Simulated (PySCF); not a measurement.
**LiO (lithium oxide): levels of theory compared**

We compute a comparison of 5 runs (UHF/pc-0, UHF/pc-1, UHF/aug-pc-1, UHF/pc-2, UHF/aug-pc-2) of LiO (lithium oxide). The job is set up through a Python script.

The results are computed with PySCF 2.14.0.

### Step 1. The system as given

LiO has 2 atoms, charge 0, and is taken as a doublet. As SMILES, `[Li][O]`. Geometry: relaxed at PBE0-D4/def2-TZVP.

Bond lengths: Li1–O2 1.681 Å.

### Step 2. A single-point energy at UHF/pc-0 (run 1)

input.py

```python
# lithium oxide
from pyscf import gto, scf

molecule = gto.Mole()
molecule.atom = 'Li -0.000000 -0.000000 -0.057440; O 0.000000 0.000000 1.623240'
molecule.verbose = 4
molecule.basis = 'pc-0'
molecule.spin = 1
molecule.max_memory = 1860
molecule.build()

mf = scf.UHF(molecule)
mf.conv_tol = 1e-10
mf.kernel()
if not mf.converged:
    mf = mf.newton().run(mf.mo_coeff, mf.mo_occ)

energy = mf.e_tot
print('Final energy', energy)
```

On the command line:

```console
OMP_NUM_THREADS=1 python input.py
```

The log of the run:

```text
PySCF version 2.14.0

[INPUT] num. atoms = 2
[INPUT] num. electrons = 11
[INPUT] charge = 0
[INPUT] spin (= nelec alpha-beta = 2S) = 1
[INPUT] symmetry False subgroup None
[INPUT] Mole.unit = angstrom
[INPUT] Symbol           X                Y                Z      unit          X                Y                Z       unit  Magmom
[INPUT]  1 Li     0.000000000000   0.000000000000  -0.057440000000 AA    0.000000000000   0.000000000000  -0.108545868595 Bohr   0.0
[INPUT]  2 O      0.000000000000   0.000000000000   1.623240000000 AA    0.000000000000   0.000000000000   3.067479034439 Bohr   0.0

nuclear repulsion = 7.55661581150487
number of shells = 4
number of NR pGTOs = 22
number of NR cGTOs = 15
basis = pc-0
ecp = {}

[... 19 lines left out ...]
WARN: beta  nocc = 5  HOMO -0.442981849516587 >= LUMO -0.442981849516578
[... 42 lines left out ...]
converged SCF energy = -82.0069139805361  <S^2> = 0.75203374  2S+1 = 2.0020327
Final energy -82.00691398053611
```

Run time: 0.77 s. Hardware: 1 thread of Arm Neoverse V1, shared host; peak memory 0.099 GiB.

### Step 3. A single-point energy at UHF/pc-1 (run 2)

mol.xyz

```xyz
2

Li     0.000000     0.000000    -0.057440
O      0.000000     0.000000     1.623240
```

calc.py

```python
from pyscf import gto, scf

system = gto.M(
    atom='mol.xyz',
    verbose=4,
    basis='pc-1',
    max_memory=1860,
    spin=1,
)

mf = scf.UHF(system)
mf.conv_tol = 1e-10
mf.kernel()
if not mf.converged:
    mf = mf.newton().run(mf.mo_coeff, mf.mo_occ)

e_tot = mf.e_tot
print(f'total energy: {e_tot:.8f} hartree')
```

On the command line:

```console
OMP_NUM_THREADS=1 python calc.py
```

The log of the run:

```text
PySCF version 2.14.0

[INPUT] num. atoms = 2
[INPUT] num. electrons = 11
[INPUT] charge = 0
[INPUT] spin (= nelec alpha-beta = 2S) = 1
[INPUT] symmetry False subgroup None
[INPUT] Mole.unit = angstrom
[INPUT] Symbol           X                Y                Z      unit          X                Y                Z       unit  Magmom
[INPUT]  1 Li     0.000000000000   0.000000000000  -0.057440000000 AA    0.000000000000   0.000000000000  -0.108545868595 Bohr   0.0
[INPUT]  2 O      0.000000000000   0.000000000000   1.623240000000 AA    0.000000000000   0.000000000000   3.067479034439 Bohr   0.0

nuclear repulsion = 7.55661581150487
number of shells = 5
number of NR pGTOs = 40
number of NR cGTOs = 23
basis = pc-1
ecp = {}

[... 19 lines left out ...]
WARN: beta  nocc = 5  HOMO -0.443600011696491 >= LUMO -0.443600011696485
[... 42 lines left out ...]
converged SCF energy = -82.2546348338496  <S^2> = 0.75568842  2S+1 = 2.0056803
total energy: -82.25463483 hartree
```

Wall time 0.74 s (1 thread of Arm Neoverse V1, shared host); peak memory 0.099 GiB.

Runs 3 to 4 aren't shown in full; the table further down has their settings and results.

### Step 4. The energy at UHF/aug-pc-2 (run 5)

run.py

```python
from pyscf import gto, scf

mol = gto.Mole()
mol.atom = '''
Li     0.000000     0.000000    -0.057440
O      0.000000     0.000000     1.623240
'''
mol.charge = 0
mol.spin = 1
mol.basis = 'aug-pc-2'
mol.max_memory = 1860
mol.verbose = 3
mol.build()

mf = scf.UHF(mol)
mf.conv_tol = 1e-10
mf.kernel()
if not mf.converged:
    mf = mf.newton().run(mf.mo_coeff, mf.mo_occ)

energy = mf.e_tot
print('E(%s) = %.9f' % ('HF', energy))
```

On the command line:

```console
OMP_NUM_THREADS=1 python run.py
```

The log of the run:

```text
converged SCF energy = -82.3107784932915  <S^2> = 0.75935263  2S+1 = 2.0093309
E(HF) = -82.310778493
```

Run time: 1.4 s. Hardware: 1 thread of Arm Neoverse V1, shared host; peak memory 0.13 GiB.

### Step 5. Overview of the runs

```
run         level  energy (Eh)  dipole moment (D)  HOMO energy (eV)  LUMO energy (eV)  wall time
  1      UHF/pc-0   -82.006914               6.85             -7.83              1.89     0.77 s
  2      UHF/pc-1   -82.254635               6.76             -9.40              0.30     0.74 s
  3  UHF/aug-pc-1   -82.261807               6.82             -9.62             -0.25     0.99 s
  4      UHF/pc-2   -82.309137               6.82             -9.53              0.06     0.91 s
  5  UHF/aug-pc-2   -82.310778               6.83             -9.57             -0.29      1.4 s
```

Convergence of the total energy of doublet LiO with the basis set, against the last point:

```
basis set  from the last (mEh)  wall time
     pc-0             +303.865     0.77 s
     pc-1              +56.144     0.74 s
 aug-pc-1              +48.972     0.99 s
     pc-2               +1.641     0.91 s
 aug-pc-2               +0.000      1.4 s
```

Convergence of the dipole moment of doublet LiO with the basis set, against the last point:

| basis set | from the last (D) | wall time |
| --- | --- | --- |
| pc-0 | +0.0230 | 0.77 s |
| pc-1 | -0.0647 | 0.74 s |
| aug-pc-1 | -0.0061 | 0.99 s |
| pc-2 | -0.0019 | 0.91 s |
| aug-pc-2 | +0.0000 | 1.4 s |

### Step 6. Results

| quantity | value |
| --- | --- |
| run 5: total energy | -82.31078 Eh |
| run 5: dipole moment | 6.83 D |
| run 5: HOMO energy (highest over α and β) | -9.57 eV |
| run 5: LUMO energy (lowest over α and β) | -0.29 eV |
| run 5: ⟨S²⟩ | 0.759 |

What this shows: For the total energy of doublet LiO to stay within 10 mEh of the last point, pc-2 is the first point of the series from which all later ones do (0.91 s against 1.4 s). For the total energy of doublet LiO to stay within 2 mEh of the last point, pc-2 is the first point of the series from which all later ones do (0.91 s against 1.4 s). For the dipole moment of doublet LiO to stay within 0.05 D of the last point, aug-pc-1 is the first point of the series from which all later ones do (0.99 s against 1.4 s). For the dipole moment of doublet LiO to stay within 0.01 D of the last point, aug-pc-1 is the first point of the series from which all later ones do (0.99 s against 1.4 s). The dipole moment (its size) runs from 6.76 D (UHF/pc-1) to 6.85 D (UHF/pc-0). All runs together took 4.8 s, the longest 1.4 s.
